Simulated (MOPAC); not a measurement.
**PM6-D3H4 run of CH6BSi (SMILES C[B][SiH3])**

What is the adiabatic ionisation energy of CH6BSi at PM6-D3H4? 

The results are computed with MOPAC 23.2.5.

7 further runs of the same task are left out: 7 set aside as unsound or not needed.

### Step 1. The system as given

CH6BSi: 9 atoms, total charge 0, spin state doublet. As SMILES, `C[B][SiH3]`. All atoms were displaced at random from a relaxed shape. The run starts from this shape.

Bond lengths: C1–B2 1.549 Å, B2–Si3 1.990 Å, C1–H4 1.096 Å, C1–H5 1.088 Å, C1–H6 1.102 Å, Si3–H7 1.498 Å, Si3–H8 1.474 Å, Si3–H9 1.455 Å. Some angles: C1–B2–Si3 142.8°, B2–C1–H4 113.9°, B2–C1–H5 114.9°, B2–C1–H6 102.7°, B2–Si3–H7 106.8°, B2–Si3–H8 117.9°, B2–Si3–H9 106.8°, H4–C1–H5 110.7°, H4–C1–H6 105.8°, H5–C1–H6 107.9°.

### Step 2. A geometry optimisation at PM6-D3H4

File run.mop:

```
CYCLES=300 DISP EF DOUBLET BONDS CHARGE=0 GNORM=0.01 UHF MULLIK PM6-D3H4 THREADS=1 AUX(PRECISION=6)
CH6BSi
C[B][SiH3]
C     -0.717358     1.086945    -1.089753
B      0.369655     0.480048    -0.168838
Si     0.757645    -1.068138     1.020393
H     -1.320406     0.339496    -1.618436
H     -0.360487     1.850069    -1.778781
H     -1.399571     1.571210    -0.373062
H      2.078229    -1.626837     0.585556
H     -0.206374    -2.183322     1.038319
H      0.881032    -0.540996     2.370528
```

Started as:

```bash
$ mopac run.mop
```

run.out:

```text
MOPAC v23.2.5
PM6-D3H4 CALCULATION RESULTS
[...]
 *  GNORM      - EXIT WHEN GRADIENT NORM DROPS BELOW 0.010
[...]
           Empirical Formula: C H6 B Si  =     9 atoms
      MOLECULAR POINT GROUP   :   C1
[...]
 CYCLE:     1 TIME:   0.008 TIME LEFT:  2.00D  GRAD.:    44.789 HEAT:  85.80308
[...]
 CYCLE:   143 TIME:   0.000 TIME LEFT:  2.00D  GRAD.:     0.010 HEAT:  83.52115
[...]
     SCF FIELD WAS ACHIEVED
[...]
                              SUM =         83.52115 KCAL/MOL = FINAL HEAT OF FORMATION
          TOTAL ENERGY            =       -328.77403 EV
          ELECTRONIC ENERGY       =       -980.51765 EV
          CORE-CORE REPULSION     =        651.74362 EV
          COSMO AREA              =        117.96 SQUARE ANGSTROMS
          COSMO VOLUME            =        105.64 CUBIC ANGSTROMS
          GRADIENT NORM           =          0.00974          =       0.00325 PER ATOM
          IONIZATION POTENTIAL    =          7.082469 EV
          ALPHA SOMO LUMO (EV)    =         -7.082 -0.574
          BETA  SOMO LUMO (EV)    =         -9.738 -0.353
          NO. OF ALPHA ELECTRONS  =          9
          NO. OF BETA  ELECTRONS  =          8
          MOLECULAR WEIGHT        =         56.9539         POINT GROUP:  Cs
[...]
                             CARTESIAN COORDINATES
   1    C       -0.756996425     1.062371853    -1.062577914
   2    B        0.318417291     0.602141568    -0.064655866
   3   Si        0.784495748    -1.083612884     0.993805122
   4    H       -1.512278044     0.291616921    -1.300968457
   5    H       -0.207578243     1.372072196    -1.980044485
   6    H       -1.237245544     1.954793654    -0.601683078
   7    H        2.165952127    -1.491799123     0.583618363
   8    H       -0.141565895    -2.240982021     0.784534436
   9    H        0.768035548    -0.709414696     2.444016967
           Empirical Formula: C H6 B Si  =     9 atoms
      MOLECULAR POINT GROUP   :   Cs
[...]
              NET ATOMIC CHARGES AND DIPOLE CONTRIBUTIONS
  ATOM NO.   TYPE          CHARGE      No. of ELECS.   s-Pop       p-Pop       d-Pop
    1          C          -0.658881        4.6589     1.10306     3.55582
    2          B           0.111468        2.8885     1.42674     1.46179
    3         Si           0.015522        3.9845     1.29299     2.24395     0.44754
    4          H           0.177197        0.8228     0.82280
    5          H           0.189379        0.8106     0.81062
    6          H           0.189359        0.8106     0.81064
    7          H          -0.007584        1.0076     1.00758
    8          H          -0.008901        1.0089     1.00890
    9          H          -0.007559        1.0076     1.00756
 DIPOLE           X         Y         Z       TOTAL
 POINT-CHG.    -0.077     0.330    -0.197     0.392
 HYBRID        -0.727     0.100    -0.587     0.940
 SUM           -0.805     0.429    -0.783     1.202
[...]
                    (S**2)  =    0.753378
[...]
 * JOB ENDED NORMALLY *
[...]
```

Run time: 0.4 s. Hardware: 1 thread of Arm Neoverse V1, shared host.

The path in brief:

```
step  energy from the first frame kept (eV)  largest force (eV/Å)
   0                                 0.0000                1.0325
   6                                -0.0867                0.0959
  12                                -0.0929                0.0324
  18                                -0.0945                0.0248
  24                                -0.0956                0.0134
  30                                -0.0960                0.0133
  36                                -0.0973                0.0283
  42                                -0.0979                0.0086
  48                                -0.0979                0.0026
  54                                -0.0979                0.0040
  60                                -0.0980                0.0051
  66                                -0.0982                0.0221
  72                                -0.0983                0.0059
  78                                -0.0985                0.0105
  84                                -0.0987                0.0103
  90                                -0.0989                0.0060
  96                                -0.0989                0.0037
 102                                -0.0989                0.0015
 108                                -0.0989                0.0015
 114                                -0.0989                0.0021
 120                                -0.0989                0.0003
 126                                -0.0989                0.0078
 132                                -0.0990                0.0015
 138                                -0.0990                0.0045
 142                                -0.0990                0.0002
```

After the run. Bond lengths: C1–B2 1.538 Å, B2–Si3 2.044 Å, C1–H4 1.105 Å, C1–H5 1.113 Å, C1–H6 1.113 Å, Si3–H7 1.498 Å, Si3–H8 1.497 Å, Si3–H9 1.498 Å. Some angles: C1–B2–Si3 137.9°, B2–C1–H4 114.2°, B2–C1–H5 105.8°, B2–C1–H6 105.8°, B2–Si3–H7 107.1°, B2–Si3–H8 115.1°, B2–Si3–H9 107.0°, H4–C1–H5 110.7°, H4–C1–H6 110.7°, H5–C1–H6 109.3°.

### Step 3. The singlet cation: a structure relaxation at PM6-D3H4

File input.mop:

```
PM6-D3H4 CHARGE=1 GNORM=0.05 DISP CYCLES=300 AUX(PRECISION=6) THREADS=1


C     -0.756996 +1     1.062372 +1    -1.062578 +1
B      0.318417 +1     0.602142 +1    -0.064656 +1
Si     0.784496 +1    -1.083613 +1     0.993805 +1
H     -1.512278 +1     0.291617 +1    -1.300968 +1
H     -0.207578 +1     1.372072 +1    -1.980044 +1
H     -1.237246 +1     1.954794 +1    -0.601683 +1
H      2.165952 +1    -1.491799 +1     0.583618 +1
H     -0.141566 +1    -2.240982 +1     0.784534 +1
H      0.768036 +1    -0.709415 +1     2.444017 +1
```

Started as:

```bash
$ mopac input.mop
```

input.out, cut to the lines that bear on the results:

```text
MOPAC v23.2.5
PM6-D3H4 CALCULATION RESULTS
[...]
 *  GNORM      - EXIT WHEN GRADIENT NORM DROPS BELOW 0.050
[...]
           Empirical Formula: C H6 B Si  =     9 atoms
      MOLECULAR POINT GROUP   :   Cs
[...]
 CYCLE:     1 TIME:   0.008 TIME LEFT:  2.00D  GRAD.:    96.939 HEAT:  240.9911
[...]
 CYCLE:    45 TIME:   0.000 TIME LEFT:  2.00D  GRAD.:     0.031 HEAT:  225.5431
[...]
     SCF FIELD WAS ACHIEVED
[...]
                              SUM =        225.54315 KCAL/MOL = FINAL HEAT OF FORMATION
          TOTAL ENERGY            =       -322.61908 EV
          ELECTRONIC ENERGY       =       -968.42139 EV
          CORE-CORE REPULSION     =        645.80231 EV
          COSMO AREA              =        119.35 SQUARE ANGSTROMS
          COSMO VOLUME            =        105.23 CUBIC ANGSTROMS
          GRADIENT NORM           =          0.03091          =       0.01030 PER ATOM
          IONIZATION POTENTIAL    =         15.194267 EV
          HOMO LUMO ENERGIES (EV) =        -15.194 -5.253
          NO. OF FILLED LEVELS    =          8
          MOLECULAR WEIGHT        =         56.9539         POINT GROUP:  C3
[...]
                             CARTESIAN COORDINATES
   1    C       -0.722118430     1.189505475    -1.095147756
   2    B       -0.049949007     0.215490284    -0.178729908
[...]
              NET ATOMIC CHARGES AND DIPOLE CONTRIBUTIONS
  ATOM NO.   TYPE          CHARGE      No. of ELECS.   s-Pop       p-Pop       d-Pop
    1          C          -0.809902        4.8099     1.12272     3.68719
    2          B           0.586686        2.4133     1.40765     1.00566
    3         Si           0.538134        3.4619     1.21852     1.80191     0.44144
    4          H           0.249228        0.7508     0.75077
    5          H           0.249271        0.7507     0.75073
    6          H           0.249254        0.7507     0.75075
    7          H          -0.020897        1.0209     1.02090
    8          H          -0.020889        1.0209     1.02089
    9          H          -0.020885        1.0209     1.02089
 DIPOLE           X         Y         Z       TOTAL
 POINT-CHG.     0.054    -0.079     0.073     0.120
 HYBRID        -0.602     0.871    -0.820     1.339
 SUM           -0.548     0.792    -0.747     1.219
[...]
 * JOB ENDED NORMALLY *
[...]
```

Run time: 0.1 s. Hardware: 1 thread of Arm Neoverse V1, shared host.

Steps, from the record of the run:

| step | energy from the first frame kept (eV) | largest force (eV/Å) |
| --- | --- | --- |
| 0 | 0.0000 | 2.4285 |
| 2 | -0.3602 | 1.1628 |
| 4 | -0.5219 | 0.7566 |
| 6 | -0.5565 | 0.3862 |
| 8 | -0.5919 | 0.4002 |
| 10 | -0.6109 | 0.2292 |
| 12 | -0.6269 | 0.2223 |
| 14 | -0.6375 | 0.1236 |
| 16 | -0.6481 | 0.1706 |
| 18 | -0.6602 | 0.1946 |
| 20 | -0.6663 | 0.0990 |
| 22 | -0.6684 | 0.0421 |
| 24 | -0.6691 | 0.0275 |
| 26 | -0.6694 | 0.0253 |
| 28 | -0.6695 | 0.0187 |
| 30 | -0.6696 | 0.0131 |
| 32 | -0.6696 | 0.0128 |
| 34 | -0.6698 | 0.0219 |
| 36 | -0.6699 | 0.0164 |
| 38 | -0.6699 | 0.0034 |
| 40 | -0.6699 | 0.0026 |
| 42 | -0.6699 | 0.0050 |
| 44 | -0.6699 | 0.0007 |

After the run. Bond lengths: C1–B2 1.497 Å, B2–Si3 2.100 Å, C1–H4 1.124 Å, C1–H5 1.124 Å, C1–H6 1.124 Å, Si3–H7 1.478 Å, Si3–H8 1.478 Å, Si3–H9 1.478 Å. Some angles: C1–B2–Si3 180.0°, B2–C1–H4 111.1°, B2–C1–H5 111.2°, B2–C1–H6 111.1°, B2–Si3–H7 101.1°, B2–Si3–H8 101.1°, B2–Si3–H9 101.1°, H4–C1–H5 107.7°, H4–C1–H6 107.8°, H5–C1–H6 107.8°.

### Step 4. What came out

Level: PM6-D3H4.

```
                                                               quantity           value
                               run 1, PM6-D3H4: total energy at the end    -12.08222 Eh
                                         run 1, PM6-D3H4: dipole moment          1.20 D
                            run 1, PM6-D3H4: HOMO energy (over α and β)        -7.08 eV
                            run 1, PM6-D3H4: LUMO energy (over α and β)        -0.57 eV
                                     run 1, PM6-D3H4: dispersion energy    -1.51 kJ/mol
                                     run 1, PM6-D3H4: heat of formation   83.5 kcal/mol
                                                  run 1, PM6-D3H4: ⟨S²⟩           0.753
                                singlet cation: total energy at the end    -11.85603 Eh
                                            singlet cation: HOMO energy       -15.19 eV
                                            singlet cation: LUMO energy        -5.25 eV
                                          singlet cation: HOMO–LUMO gap         9.94 eV
                                      singlet cation: dispersion energy    -1.34 kJ/mol
                                      singlet cation: heat of formation  225.5 kcal/mol
adiabatic ionisation energy (to the singlet cation, no zero-point term)        6.159 eV
```

In words: The adiabatic ionisation energy (to the singlet cation, no zero-point term) is 6.16 eV (142 kcal/mol). The optimisation (run 1, PM6-D3H4) took 142 steps and changed the energy by -0.099 eV. The optimisation (singlet cation) took 44 steps and changed the energy by -0.670 eV.
